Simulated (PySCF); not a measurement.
Work out the structure from these simulated measurements.

Formula: C5H7Cl.

- Polarisability: 75.2 au [CAM-B3LYP/def2-SVPD]
- XPS: Cl2p3/2 205.4, C1s 290.5, C1s 290.6, C1s 290.9, C1s 290.9, C1s 292.2, Cl1s 2828.0 eV [ΔSCF SCAN, pcX-2 on the ionised atom, pcseg-1 elsewhere, spin-free X2C, 2p3/2 from a spin–orbit splitting computed afterwards within the 2p shell]
- UV, first state: lowest singlet excitation: 6.49 eV (191 nm, f = 0.094) [TDDFT CAM-B3LYP/def2-SVPD]
- Rotational structure: rotational constants A, B, C: 8.680, 1.222, 1.199 GHz [GFN2-xTB]
- Dipole: 2.52 D [CAM-B3LYP/def2-SVPD]
- Triplet: lowest triplet excitation (Tamm–Dancoff): 4.29 eV [TDA CAM-B3LYP/def2-SVPD]
- UV, strongest line: among the 8 lowest singlet transitions: S2 at 6.73 eV (184 nm, f = 0.279) [TDDFT CAM-B3LYP/def2-SVPD]

Gas-phase values; electronic properties from PySCF, density fitting. Levels stand in brackets. One conformer (not necessarily the lowest) at the GFN2-xTB geometry, without solvent, vibrations or thermal averaging.

Problem. Give a SMILES that accounts for the data.

Solution. Numbering: `[Cl:1][CH2:2][CH:3]=[C:4]1[CH2:5][CH2:6]1`. Its formula, C5H7Cl, gives 2 degrees of unsaturation: 1 ring and 1 π bond in the structure found. The core levels belong to: Cl2p3/2 205.4 eV, alkyl chlorine [Cl1]; C1s 290.5 eV, alkene CH carbon [C3]; C1s 290.6 eV, fully substituted alkene carbon [C4]; C1s 290.9 eV, allylic carbon [C5]; C1s 290.9 eV, allylic carbon [C6]; C1s 292.2 eV, sp3 C–Cl carbon [C2]; Cl1s 2828.0 eV, alkyl chlorine [Cl1]. The optimised geometry has point group C1 and is an asymmetric top. Structure: `ClCC=C1CC1`. Computed isomers that give other values at the same levels: `ClC1=CCCC1` (rotational constant A: 7.284 GHz; this holds for the one conformer computed); `ClC12CC(C1)C2` (core binding energies: Cl2p3/2 205.6, C1s 290.8 (×3), C1s 291.2, C1s 292.3, Cl1s 2828.2 eV); `C=CCC(=C)Cl` (rotational constant A: 4.906 GHz; this holds for the one conformer computed). The assignments are read from this structure; whether some other isomer fits the data as well wasn't checked.

Conformer computed: `[Cl:1][CH2:2][CH:3]=[C:4]1[CH2:5][CH2:6]1`: Cl1–C2–C3–C4 -109°.

Time and hardware: 5 timed runs behind this (inputs of 13 atoms) took 15 to 77 s of wall time each (median 37 s), on one thread of Arm Neoverse V1 or Intel Xeon Platinum 8488C (where recorded). Among them: TDDFT CAM-B3LYP/def2-SVPD, 28 s; TDDFT B3LYP/def2-SVPD, 37 s. Each time covers all that its run computed. Some hosts were shared, so the times are rough.
